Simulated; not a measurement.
Reaction: C2H3N (SMILES CC#N) → C2H3N (SMILES C[N+]#[C-])
Each species at its own B3LYP-D3(BJ)/def2-TZVP minimum.

Total energies in hartree. Open shells are spin-unrestricted; no spin-orbit coupling. Correlated methods leave the cores frozen. No relativity.

| species | HF/cc-pVTZ | CCSD(T)/cc-pVTZ | HF/cc-pVQZ | CCSD(T)/cc-pVQZ | CCSD(T)/cc-pVDZ | CCSDT(Q)/cc-pVDZ |
|---|---|---|---|---|---|---|
| 1: C2H3N (acetonitrile, SMILES CC#N) | -131.97382 | -132.52744 | -131.98271 | -132.56554 | -132.39798 | -132.40002 |
| 2: C2H3N (SMILES [C-]#[N+]C) | -131.94224 | -132.48885 | -131.95127 | -132.52698 | -132.35912 | -132.36101 |

Work out the isomerisation energy (0 K, harmonic B3LYP-D3(BJ) zero-point energies) in kJ/mol: take Hartree-Fock from cc-pVQZ, extrapolate the CCSD(T) correlation energy as X^-3 (X = 3, 4), and add CCSDT(Q) - CCSD(T) in cc-pVDZ. The further terms named in the bracket sum to -0.00015 hartree. 1 hartree = 2625.5 kJ/mol.


Species 1: correlation (64·(-0.58283) - 27·(-0.55362))/37 = -0.60415; step -0.00204; E1 = -131.98271 + (-0.60415) + (-0.00204) = -132.58890
Species 2: correlation (64·(-0.57571) - 27·(-0.54661))/37 = -0.59695; step -0.00189; E2 = -131.95127 + (-0.59695) + (-0.00189) = -132.55011
-1·E1 +1·E2 -0.00015 = 0.03864 hartree = 101.5 kJ/mol.
